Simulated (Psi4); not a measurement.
# C2H5S (SMILES [CH2]SC): U-wB97X/def2-SVPD, part 2 of 2

Psi4 1.11. Earlier steps stand in the parts before.

## (3) The quartet, same level

c2h5s.py reads:

```python
import psi4

psi4.set_memory(1600000000)
psi4.set_num_threads(1)
psi4.set_output_file('run.log', False)

geom = psi4.geometry("""
0 4
C     -0.766700     1.107100    -0.688200
S      0.844300     0.622200    -0.483100
C      0.650100    -0.872700     0.489300
H     -1.572500     0.620600    -0.157700
H     -0.947600     1.994700    -1.276200
H      0.157500    -0.650800     1.437000
H      1.649000    -1.260500     0.688000
H      0.077800    -1.617600    -0.064800
symmetry c1
no_reorient
no_com
""")

psi4.set_options({
    'basis': 'def2-SVPD',
    'reference': 'uks',
    'puream': True,
    'e_convergence': 1e-09,
    'd_convergence': 1e-08,
    'scf_type': 'pk',
    'dft_radial_points': 99,
    'dft_spherical_points': 590,
    'maxiter': 200,
})

e_tot, wfn = psi4.gradient("wb97x", return_wfn=True)
psi4.oeprop(wfn, "MULLIKEN_CHARGES", "DIPOLE", "WIBERG_LOWDIN_INDICES")
print('gradient / Eh bohr^-1')
print(e_tot.np.round(6))
print(f'energy = {wfn.energy():.10f} Eh')
```

The run is started by

```bash
$ python c2h5s.py
```

run.log:

```text
[-0.12189793 -0.05307871  0.03973321]
 [ 0.02033228  0.04468297 -0.02647242]
 [ 0.01734311  0.00544329 -0.00810373]
 [-0.00009276 -0.00300933  0.00447336]
 [ 0.00959349  0.00079124 -0.01168927]
 [-0.00384948 -0.00363423  0.00266526]
 [ 0.01008241  0.01102878  0.00196992]]
de Authors

    h
    h
    h

    -----------------------------------------------------------------------

    Memory:     1.5 GiB
    Threads:    1
                ecpint, einsums, f̶o̶r̶t̶e̶, gauxc, gcp, g̶d̶m̶a̶, geometric, g̶p̶u̶_̶d̶f̶c̶c̶,
                i̶n̶t̶e̶g̶r̶a̶t̶o̶r̶x̶x̶, i̶p̶i̶, libefp, m̶d̶i̶, m̶p̶2̶d̶, m̶r̶c̶c̶, ooo,
                o̶p̶e̶n̶f̶e̶r̶m̶i̶o̶n̶p̶s̶i̶4̶, pcmsolver, p̶s̶i̶4̶f̶o̶c̶k̶c̶i̶, p̶s̶i̶x̶a̶s̶,
                p̶y̶e̶i̶n̶s̶u̶m̶s̶, r̶e̶s̶p̶, s̶i̶m̶i̶n̶t̶, s̶n̶s̶m̶p̶2̶,
                v̶2̶r̶d̶m̶_̶c̶a̶s̶s̶c̶f̶

gradient() will perform analytic gradient computation.

   => Loading Basis Set <=

    Name: DEF2-SVPD
    Role: ORBITAL
    Keyword: BASIS

         ---------------------------------------------------------
                                   SCF
                              UKS Reference
                        1 Threads,   1525 MiB Core
         ---------------------------------------------------------

  ==> Geometry <==

    Molecular point group: c1
    Full point group: C1

    Geometry (in Angstrom), charge = 0, multiplicity = 4:

       Center              X                  Y                   Z               Mass
    ------------   -----------------  -----------------  -----------------  -----------------
         C           -0.766700000000     1.107100000000    -0.688200000000    12.000000000000
         S            0.844300000000     0.622200000000    -0.483100000000    31.972071174400
         C            0.650100000000    -0.872700000000     0.489300000000    12.000000000000
[... 4 lines of this table left out ...]
         H            0.077800000000    -1.617600000000    -0.064800000000     1.007825032230

  Running in c1 symmetry.

  Rotational constants: A =      0.40061  B =      0.25474  C =      0.16057 [cm^-1]
  Rotational constants: A =  12010.02079  B =   7636.89637  C =   4813.81277 [MHz]
  Nuclear repulsion =  104.731076808614020

  Charge       = 0
  Multiplicity = 4
  Electrons    = 33
  Nalpha       = 18
  Nbeta        = 15

  ==> Algorithm <==

  SCF Algorithm Type is PK.
  DIIS enabled.
  MOM disabled.
  Fractional occupation disabled.
  Guess Type is SAD.
  Energy threshold   = 1.00e-09
  Density threshold  = 1.00e-08
  Integral threshold = 1.00e-12

  ==> Primary Basis <==

  Basis Set: DEF2-SVPD
    Blend: DEF2-SVPD
    Number of shells: 47
    Number of basis functions: 107
    Number of Cartesian functions: 113
    Spherical Harmonics?: true
    Max angular momentum: 2

  ==> DFT Potential <==

   => LibXC <=

    Version 7.1.2

   => Composite Functional: WB97X <=

    wB97X Hyb-GGA Exchange-Correlation Functional

    Deriv               =              1
    GGA                 =           TRUE
    Meta                =          FALSE

    Exchange Hybrid     =           TRUE
    MP2 Hybrid          =          FALSE

   => Exchange-Correlation Functionals <=

    1.0000   wB97X range-separated functional

   => Exact (HF) Exchange <=

    0.8423            HF,LR [omega = 0.3000]
    0.1577               HF

   => LibXC Density Thresholds  <==

    XC_HYB_GGA_XC_WB97X:  1.00E-14

   => Molecular Quadrature <=

    Radial Scheme          =       TREUTLER
    Pruning Scheme         =           NONE
    Nuclear Scheme         =       TREUTLER

    Blocking Scheme        =         OCTREE
    BS radius alpha        =              1
    Pruning alpha          =              1
    Radial Points          =             99
    Spherical Points       =            590
    Total Points           =         447448
    Total Blocks           =           3221
    Max Points             =            256
    Max Functions          =            107
    Weights Tolerance      =       1.00E-15

  ==> Integral Setup <==

  Using in-core PK algorithm.
   Calculation information:
      Number of atoms:                   8
      Number of AO shells:              47
      Number of primitives:             79
      Number of atomic orbitals:       113
      Number of basis functions:       107

      Integral cutoff                 1.00e-12
      Number of threads:                 1

  Performing in-core PK
  Using 50086593 doubles for integral storage.
  We computed 628562 shell quartets total.
  Whereas there are 636756 unique shell quartets.

  Computing range-separated integrals for PK
  We computed 628562 wK shell quartets total.
  Whereas there are 636756 wK unique shell quartets.

  ==> DiskJK: Disk-Based J/K Matrices <==

    J tasked:                  Yes
    K tasked:                  Yes
    wK tasked:                 Yes
    Omega:               3.000E-01
    Memory [MiB]:             1000
    Schwarz Cutoff:          1E-12

  Cached 11.1% of DFT collocation blocks in 0.138 [GiB].

  Minimum eigenvalue in the overlap matrix is 4.3272787908E-04.
  Reciprocal condition number of the overlap matrix is 5.0344813913E-05.
    Using symmetric orthogonalization.

  ==> Pre-Iterations <==

  SCF Guess: Superposition of Atomic Densities via on-the-fly atomic UHF (no occupation information).

   -------------------------
    Irrep   Nso     Nmo
   -------------------------
     A        107     107
   -------------------------
    Total     107     107
   -------------------------

  ==> Iterations <==

                        Total Energy        Delta E     RMS |[F,P]|

   @UKS iter SAD:  -476.67552582440868   -4.76676e+02   0.00000e+00
   @UKS iter   1:  -476.77929128633485   -1.03765e-01   4.21468e-03 ADIIS/DIIS
   @UKS iter   2:  -476.84718215445633   -6.78909e-02   2.93297e-03 ADIIS/DIIS
   @UKS iter   3:  -476.89970892180128   -5.25268e-02   4.08236e-04 ADIIS/DIIS
   @UKS iter   4:  -476.90287669817462   -3.16778e-03   2.07435e-04 ADIIS/DIIS
   @UKS iter   5:  -476.90430930828626   -1.43261e-03   1.16778e-04 ADIIS/DIIS
   @UKS iter   6:  -476.90517839770564   -8.69089e-04   8.20225e-05 DIIS
   @UKS iter   7:  -476.90591869374794   -7.40296e-04   5.46888e-05 DIIS
   @UKS iter   8:  -476.90633613959704   -4.17446e-04   3.60670e-05 DIIS
   @UKS iter   9:  -476.90657708437988   -2.40945e-04   1.85903e-05 DIIS
   @UKS iter  10:  -476.90661905336742   -4.19690e-05   9.33034e-06 DIIS
   @UKS iter  11:  -476.90663062326502   -1.15699e-05   5.42374e-06 DIIS
   @UKS iter  12:  -476.90663372445283   -3.10119e-06   3.31525e-06 DIIS
   @UKS iter  13:  -476.90663514581991   -1.42137e-06   1.94161e-06 DIIS
   @UKS iter  14:  -476.90663569987225   -5.54052e-07   1.18958e-06 DIIS
   @UKS iter  15:  -476.90663591148405   -2.11612e-07   6.89142e-07 DIIS
   @UKS iter  16:  -476.90663599889956   -8.74155e-08   3.13433e-07 DIIS
   @UKS iter  17:  -476.90663601136083   -1.24613e-08   1.52861e-07 DIIS
   @UKS iter  18:  -476.90663601343903   -2.07820e-09   6.12945e-08 DIIS
   @UKS iter  19:  -476.90663601372677   -2.87741e-10   2.92396e-08 DIIS
   @UKS iter  20:  -476.90663601381033   -8.35598e-11   1.72267e-08 DIIS
   @UKS iter  21:  -476.90663601384404   -3.37081e-11   1.09239e-08 DIIS
   @UKS iter  22:  -476.90663601386035   -1.63141e-11   6.25923e-09 DIIS
  Energy and wave function converged.
[... 8 lines left out ...]
   @Spin Contamination Metric:   9.907979086E-03
   @S^2 Expected:                3.750000000E+00
   @S^2 Observed:                3.759907979E+00
   @S   Expected:                1.500000000E+00
   @S   Observed:                1.500000000E+00
[... 37 lines left out ...]
    Final Occupation by Irrep:
[... 6 lines left out ...]
  @UKS Final Energy:  -476.90663601386035
[... 3 lines left out ...]
    Nuclear Repulsion Energy =            104.7310768086140200
    One-Electron Energy =                -861.4575208312703580
    Two-Electron Energy =                 307.9163629190860547
    DFT Exchange-Correlation Energy =     -28.0965549102900773
    Empirical Dispersion Energy =           0.0000000000000000
    VV10 Nonlocal Energy =                  0.0000000000000000
    Total Energy =                       -476.9066360138603500
[... 23 lines left out ...]
 Dipole X            :        -23.6872809           23.0043920           -0.6828889
 Dipole Y            :        -19.9884007           19.7438586           -0.2445421
 Dipole Z            :         15.9018358          -15.6784907            0.2233451
[... 17 lines left out ...]
       Center              X                  Y                   Z               Mass
    ------------   -----------------  -----------------  -----------------  -----------------
         C           -0.766700000000     1.107100000000    -0.688200000000    12.000000000000
         S            0.844300000000     0.622200000000    -0.483100000000    31.972071174400
         C            0.650100000000    -0.872700000000     0.489300000000    12.000000000000
[... 4 lines of this table left out ...]
         H            0.077800000000    -1.617600000000    -0.064800000000     1.007825032230

  Nuclear repulsion =  104.731076808614020

  ==> Basis Set <==

  Basis Set: DEF2-SVPD
    Blend: DEF2-SVPD
    Number of shells: 47
    Number of basis functions: 107
    Number of Cartesian functions: 113
    Spherical Harmonics?: true
    Max angular momentum: 2

  ==> DirectJKGrad: Integral-Direct SCF Gradients <==

    Gradient:                    1
    J tasked:                  Yes
    K tasked:                  Yes
    wK tasked:                 Yes
    Omega:               3.000E-01
    Integrals threads:           1
    Schwarz Cutoff:          1E-12

  ==> DFT Potential <==

   => LibXC <=

    Version 7.1.2

   => Composite Functional: WB97X <=

    wB97X Hyb-GGA Exchange-Correlation Functional

    Deriv               =              1
    GGA                 =           TRUE
    Meta                =          FALSE

    Exchange Hybrid     =           TRUE
    MP2 Hybrid          =          FALSE

   => Exchange-Correlation Functionals <=

    1.0000   wB97X range-separated functional

   => Exact (HF) Exchange <=

    0.8423            HF,LR [omega = 0.3000]
    0.1577               HF

   => LibXC Density Thresholds  <==

    XC_HYB_GGA_XC_WB97X:  1.00E-14

   => Molecular Quadrature <=

    Radial Scheme          =       TREUTLER
    Pruning Scheme         =           NONE
    Nuclear Scheme         =       TREUTLER

    Blocking Scheme        =         OCTREE
    BS radius alpha        =              1
    Pruning alpha          =              1
    Radial Points          =             99
    Spherical Points       =            590
    Total Points           =         447448
    Total Blocks           =           3221
    Max Points             =            256
    Max Functions          =            107
    Weights Tolerance      =       1.00E-15

  -Total Gradient:
     Atom            X                  Y                   Z
    ------   -----------------  -----------------  -----------------
       1        0.068592559118    -0.002199147512    -0.002568112426
       2       -0.121897934103    -0.053078711615     0.039733205875
       3        0.020332279788     0.044682968129    -0.026472419865
[... 4 lines of this table left out ...]
       8        0.010082408917     0.011028781524     0.001969920606

	total time  =         10 seconds =       0.17 minutes

Properties will be evaluated at   0.000000,   0.000000,   0.000000 [a0]
OEProp: No title given, name of density matrix used for the following properties is 'SCF alpha density'

 Multipole Moments:

 ------------------------------------------------------------------------------------
     Multipole            Electronic (a.u.)      Nuclear  (a.u.)        Total (a.u.)
 ------------------------------------------------------------------------------------

 L = 1.  Multiply by 2.5417464519 to convert [e a0] to [Debye]
 Dipole X            :        -23.6872809           23.0043920           -0.6828889
 Dipole Y            :        -19.9884007           19.7438586           -0.2445421
 Dipole Z            :         15.9018358          -15.6784907            0.2233451
 Magnitude           :                                                    0.7589605

 ------------------------------------------------------------------------------------
  Mulliken Charges: (a.u.)
   Center  Symbol    Alpha    Beta     Spin     Total
       1     C     3.30764  2.15673  1.15091  0.53563
       2     S     9.05942  7.27982  1.77960 -0.33924
       3     C     2.99627  2.70979  0.28649  0.29394
[... 4 lines of this table left out ...]
       8     H     0.50584  0.49703  0.00881 -0.00287

   Total alpha = 18.00000, Total beta = 15.00000, Total charge = -0.00000

  Wiberg Bond Indices using Orthogonal Lowdin Orbitals:

  Total Bond Index:
  Irrep: 1 Size: 8 x 8

                 1                   2                   3                   4                   5

    1     0.00000000000000     1.79120672856686     0.25608054164390     1.05052326721133     1.05649568640453
    2     1.79120672856686     0.00000000000000     1.53393138544953     0.20071491571869     0.22935497232261
    3     0.25608054164390     1.53393138544953     0.00000000000000     0.04250829522020     0.02063833482721
[... 4 lines of this table left out ...]
    8     0.02984757741358     0.19861760392273     0.94791476044941     0.00780914542395     0.00165420854761

                 6                   7                   8

    1     0.03205959500021     0.02466609123003     0.02984757741358
    2     0.19890950956132     0.20338736057988     0.19861760392273
    3     0.94402636559308     0.95997038844109     0.94791476044941
[... 4 lines of this table left out ...]
    8     0.15297211862958     0.15358559588360     0.00000000000000

  Alpha Contribution:
  Irrep: 1 Size: 8 x 8

                 1                   2                   3                   4                   5

    1     0.00000000000000     1.08462374103602     0.12992611004471     0.58845116207828     0.58035288655330
    2     1.08462374103602     0.00000000000000     0.83997269355230     0.10976006940397     0.12993485179933
    3     0.12992611004471     0.83997269355230     0.00000000000000     0.02257282103313     0.01012848530814
[... 4 lines of this table left out ...]
    8     0.01475835242962     0.09936776116704     0.50369874229292     0.00426664979345     0.00096373639375

                 6                   7                   8

    1     0.01491878319375     0.01266186613945     0.01475835242962
    2     0.09925521716267     0.10633412924640     0.09936776116704
    3     0.50545630190806     0.48661172451417     0.50369874229292
[... 4 lines of this table left out ...]
    8     0.07759621623110     0.07659813623157     0.00000000000000

  Beta Contribution:
  Irrep: 1 Size: 8 x 8

                 1                   2                   3                   4                   5

    1     0.00000000000000     0.70658298753084     0.12615443159919     0.46207210513305     0.47614279985123
    2     0.70658298753084     0.00000000000000     0.69395869189723     0.09095484631471     0.09942012052328
    3     0.12615443159919     0.69395869189723     0.00000000000000     0.01993547418708     0.01050984951907
[... 4 lines of this table left out ...]
    8     0.01508922498396     0.09924984275569     0.44421601815649     0.00354249563050     0.00069047215385

                 6                   7                   8

    1     0.01714081180646     0.01200422509058     0.01508922498396
    2     0.09965429239865     0.09705323133349     0.09924984275569
    3     0.43857006368501     0.47335866392692     0.44421601815649
[... 4 lines of this table left out ...]
    8     0.07537590239848     0.07698745965203     0.00000000000000

  Atomic Valences:

 #  #
 Irrep: 1
      1:    4.240879487470446
      2:    4.356122476121609
      3:    4.705070071624417
      4:    1.477141393365253
      5:    1.474338035021736
      6:    1.493910662268651
      7:    1.499987256123420
      8:    1.492401010270446
```

Standard output:

```text
gradient / Eh bohr^-1
[[ 6.85930e-02 -2.19900e-03 -2.56800e-03]
 [-1.21898e-01 -5.30790e-02  3.97330e-02]
 [ 2.03320e-02  4.46830e-02 -2.64720e-02]
 [ 1.73430e-02  5.44300e-03 -8.10400e-03]
 [-9.30000e-05 -3.00900e-03  4.47300e-03]
 [ 9.59300e-03  7.91000e-04 -1.16890e-02]
 [-3.84900e-03 -3.63400e-03  2.66500e-03]
 [ 1.00820e-02  1.10290e-02  1.97000e-03]]
energy = -476.9066360139 Eh
```

It took 81 s on 1 thread of Intel Xeon 6975P-C (Granite Rapids), shared host; peak memory 0.75 GiB.

## (4) Results

This closing draws on all 2 parts.

Level: U-wB97X/def2-SVPD.

```
                                        quantity          value
                           doublet: total energy  -477.15130 Eh
                          doublet: dipole moment         1.52 D
     doublet: HOMO energy (highest over α and β)       -7.23 eV
      doublet: LUMO energy (lowest over α and β)        0.83 eV
                                   doublet: ⟨S²⟩          0.757
               doublet: largest force on an atom     0.400 eV/Å
                           quartet: total energy  -476.90664 Eh
                          quartet: dipole moment         1.93 D
     quartet: HOMO energy (highest over α and β)       -3.34 eV
                                   quartet: ⟨S²⟩          3.760
               quartet: largest force on an atom     7.135 eV/Å
vertical energy of the quartet above the doublet       6.658 eV
```

What this shows: At this shape the quartet lies 6.66 eV (154 kcal/mol) above the doublet. The largest force (doublet) is 0.40 eV/Å: the shape isn't a stationary point for this species at this level.
